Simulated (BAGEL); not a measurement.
**AlHF (SMILES [F][AlH]) at FCI/STO-3G (density fitting with qzvpp-jkfit)**

What is the vertical ionisation energy of AlHF at FCI/STO-3G (density fitting with qzvpp-jkfit)? 

Program for the calculation: BAGEL 1.2.2.

2 further runs of the same task are left out: 2 set aside as unsound or not needed.

**1. The molecule**

AlHF: 3 atoms, total charge 0, spin state doublet. SMILES: `[F][AlH]`. The shape is that of a PBE0-D4/def2-TZVP optimisation.

Bond lengths: F1–Al2 1.656 Å, Al2–H3 1.607 Å. Angles: F1–Al2–H3 115.5°.

**2. A single-point energy at FCI/STO-3G (density fitting with qzvpp-jkfit)**

Input file fci.json:

```json
{ "bagel" : [

{
  "title" : "molecule",
  "basis" : "sto-3g",
  "df_basis" : "qzvpp-jkfit",
  "angstrom" : "true",
  "geometry" : [
    { "atom" : "F", "xyz" : [       0.907100,       0.893200,       0.585600 ] },
    { "atom" : "Al", "xyz" : [      -0.432500,       0.318000,      -0.199500 ] },
    { "atom" : "H", "xyz" : [      -0.485400,      -1.276100,      -0.399300 ] }
  ]
},

{
  "title" : "hf",
  "charge" : 1
},

{
  "title" : "fci",
  "nstate" : 1,
  "ncore" : 6,
  "nspin" : 1
}

]}
```

Started as:

```
$ BAGEL_NUM_THREADS=1 BAGEL fci.json > fci.out
```

What it wrote:

```text
* using 1 threads per process

  ===============================================================
  ===============================================================

  *** Geometry ***

  { "atom" : "F", "xyz" : [      1.714171,      1.687903,      1.106624 ] },
  { "atom" : "Al", "xyz" : [     -0.817307,      0.600933,     -0.377000 ] },
  { "atom" : "H", "xyz" : [     -0.917273,     -2.411480,     -0.754568 ] },

  Number of auxiliary basis functions:      223

  Since a DF basis is specified, we compute 2- and 3-index integrals:
    o Being stored without compression. Storage requirement is 0.000 GB

  Number of basis functions:       15
  Number of electrons      :       23

    * METHOD: MOLECULE                             0.03

  *** RHF ***

  === Nuclear Repulsion ===
    43.3969464936

      * DIIS with orbital gradients will be used.

  === RHF iteration (sto-3g) ===
      0       -337.32651627          0.03287753           0.00
      1       -337.40630478          0.01763799           0.00
      2       -337.42511984          0.00254357           0.00
      3       -337.42601625          0.00071560           0.00
      4       -337.42611031          0.00023782           0.00
      5       -337.42612248          0.00003179           0.00
      6       -337.42612264          0.00000412           0.00
      7       -337.42612264          0.00000133           0.00
      8       -337.42612264          0.00000056           0.00
      9       -337.42612264          0.00000016           0.00
     10       -337.42612264          0.00000004           0.00
     11       -337.42612264          0.00000000           0.00
    * SCF iteration converged.

    * Permanent dipole moment:
           (    1.806390,    -0.045154,     0.970504) a.u.

    * METHOD: HF                                   0.04

  ---------------------------
        FCI calculation
  ---------------------------

  Performs exactly the same way as Knowles & Handy 1984 CPL

  o alpha-beta strings
      length:           210
  o size of the space
      determinant space:  10584
      spin-adapted space: 6048

  o single displacement lists (alpha)
      length:          2016
  o single displacement lists (beta)
      length:          3150

     guess   0:   closed 11111....            open .....1...

  === FCI iteration ===

      0  0      -337.57570074     2.95e-03      0.01
      1  0      -337.62855477     1.57e-03      0.01
      2  0      -337.64040055     7.31e-04      0.01
      3  0      -337.64279169     3.80e-04      0.01
      4  0      -337.64335331     2.13e-04      0.01
      5  0      -337.64352812     1.04e-04      0.01
      6  0      -337.64356621     4.62e-05      0.01
      7  0      -337.64357295     1.89e-05      0.01
      8  0      -337.64357408     8.30e-06      0.01
      9  0      -337.64357427     3.62e-06      0.01
     10  0      -337.64357432     1.67e-06      0.01
     11  0      -337.64357433     6.62e-07      0.01
     12  0      -337.64357433     3.13e-07      0.01
     13  0      -337.64357433     1.37e-07      0.01
     14  0      -337.64357433     6.40e-08      0.01
     15  0      -337.64357433     3.02e-08      0.01
     16  0      -337.64357433     1.43e-08      0.01
     17  0      -337.64357433     6.28e-09      0.01
     18  0      -337.64357433     2.91e-09      0.01
     19  0      -337.64357433     1.30e-09      0.01
    ** throwing out 1 trial vectors **
     20  0      -337.64357433     5.75e-10      0.01
    ** throwing out 1 trial vectors **
     21  0      -337.64357433     2.59e-10      0.01
    ** throwing out 1 trial vectors **
     22  0      -337.64357433     1.07e-10      0.01
    ** throwing out 1 trial vectors **
     23  0 *    -337.64357433     4.51e-11      0.01

     * ci vector, state   0, <S^2> = 0.7500
       22222a...    -0.9674747706
       22b22aa..     0.0594719127
       2222ba..a     0.0531496994

    * METHOD: FCI                                  0.14

  ===============================================================
```

Wall time 0.52 s (1 thread of Intel Xeon 6975P-C (Granite Rapids), shared host); peak memory 0.14 GiB.

**3. The singlet cation at the same level**

Input file job.json:

```json
{ "bagel" : [

{
  "title" : "molecule",
  "basis" : "sto-3g",
  "df_basis" : "qzvpp-jkfit",
  "angstrom" : true,
  "geometry" : [
    { "atom" : "F", "xyz" : [    0.907100,    0.893200,    0.585600 ] },
    { "atom" : "Al", "xyz" : [   -0.432500,    0.318000,   -0.199500 ] },
    { "atom" : "H", "xyz" : [   -0.485400,   -1.276100,   -0.399300 ] }
  ]
},
{ "title" : "hf", "charge" : 1 },
{ "title" : "fci", "nstate" : 1, "charge" : 1, "ncore" : 6 }

]}
```

Started as:

```
$ BAGEL_NUM_THREADS=1 BAGEL job.json > job.out
```

What it wrote:

```text
* using 1 threads per process

  ===============================================================
  ===============================================================

  *** Geometry ***

  { "atom" : "F", "xyz" : [      1.714171,      1.687903,      1.106624 ] },
  { "atom" : "Al", "xyz" : [     -0.817307,      0.600933,     -0.377000 ] },
  { "atom" : "H", "xyz" : [     -0.917273,     -2.411480,     -0.754568 ] },

  Number of auxiliary basis functions:      223

  Since a DF basis is specified, we compute 2- and 3-index integrals:
    o Being stored without compression. Storage requirement is 0.000 GB

  Number of basis functions:       15
  Number of electrons      :       23

    * METHOD: MOLECULE                             0.02

  *** RHF ***

  === Nuclear Repulsion ===
    43.3969464936

      * DIIS with orbital gradients will be used.

  === RHF iteration (sto-3g) ===
      0       -337.32651627          0.03287753           0.00
      1       -337.40630478          0.01763799           0.00
      2       -337.42511984          0.00254357           0.00
      3       -337.42601625          0.00071560           0.00
      4       -337.42611031          0.00023782           0.00
      5       -337.42612248          0.00003179           0.00
      6       -337.42612264          0.00000412           0.00
      7       -337.42612264          0.00000133           0.00
      8       -337.42612264          0.00000056           0.00
      9       -337.42612264          0.00000016           0.00
     10       -337.42612264          0.00000004           0.00
     11       -337.42612264          0.00000000           0.00
    * SCF iteration converged.

    * Permanent dipole moment:
           (    1.806390,    -0.045154,     0.970504) a.u.

    * METHOD: HF                                   0.04

  ---------------------------
        FCI calculation
  ---------------------------

  Performs exactly the same way as Knowles & Handy 1984 CPL

  o alpha-beta strings
      length:           252
  o size of the space
      determinant space:  15876
      spin-adapted space: 5292

  o single displacement lists (alpha)
      length:          3150
  o single displacement lists (beta)
      length:          3150

     guess   0:   closed 11111....            open .........

  === FCI iteration ===

      0  0      -337.42612264     2.54e-03      0.01
      1  0      -337.49245010     1.54e-03      0.01
      2  0      -337.50919016     7.07e-04      0.01
      3  0      -337.51304311     4.50e-04      0.01
      4  0      -337.51420278     2.26e-04      0.01
      5  0      -337.51451969     1.36e-04      0.01
      6  0      -337.51462793     6.80e-05      0.01
      7  0      -337.51465421     4.04e-05      0.01
      8  0      -337.51466262     2.30e-05      0.01
      9  0      -337.51466503     1.20e-05      0.01
     10  0      -337.51466577     6.19e-06      0.01
     11  0      -337.51466592     3.06e-06      0.01
     12  0      -337.51466597     1.59e-06      0.01
     13  0      -337.51466598     8.19e-07      0.01
     14  0      -337.51466598     4.30e-07      0.01
     15  0      -337.51466598     1.96e-07      0.01
     16  0      -337.51466598     8.43e-08      0.01
     17  0      -337.51466598     3.59e-08      0.01
     18  0      -337.51466598     1.50e-08      0.01
     19  0      -337.51466598     6.81e-09      0.01
    ** throwing out 1 trial vectors **
     20  0      -337.51466598     3.21e-09      0.01
    ** throwing out 1 trial vectors **
     21  0      -337.51466598     1.33e-09      0.01
    ** throwing out 1 trial vectors **
     22  0      -337.51466598     5.88e-10      0.01
    ** throwing out 1 trial vectors **
     23  0      -337.51466598     2.64e-10      0.01
    ** throwing out 1 trial vectors **
     24  0      -337.51466598     1.27e-10      0.01
    ** throwing out 1 trial vectors **
     25  0 *    -337.51466598     5.88e-11      0.01

     * ci vector, state   0, <S^2> = -0.0000
       22222....    -0.9422298463
       222a2b...    -0.0940305440
       222b2a...    -0.0940305440
       2222.2...     0.0919457063
       222.22...     0.0802600423
       2222.b.a.     0.0526584233
       2222.a.b.     0.0526584233
       22a22.b..    -0.0500681370
       22b22.a..    -0.0500681370

    * METHOD: FCI                                  0.24

  ===============================================================
```

Wall time 0.58 s (1 thread of Intel Xeon 6975P-C (Granite Rapids), shared host); peak memory 0.14 GiB.

**4. Outcome**

Level: FCI/STO-3G (density fitting with qzvpp-jkfit), 6 core orbitals frozen.

| quantity | value |
| --- | --- |
| doublet AlHF: total energy | -337.64357 Eh |
| singlet cation: total energy | -337.51467 Eh |
| vertical ionisation energy (to the singlet cation) | 3.508 eV |

The vertical ionisation energy comes to 3.51 eV (81 kcal/mol). Only the singlet of the ionised species was computed; a triplet could lie lower. In a minimal basis such a difference can be off by several eV, whatever the method.
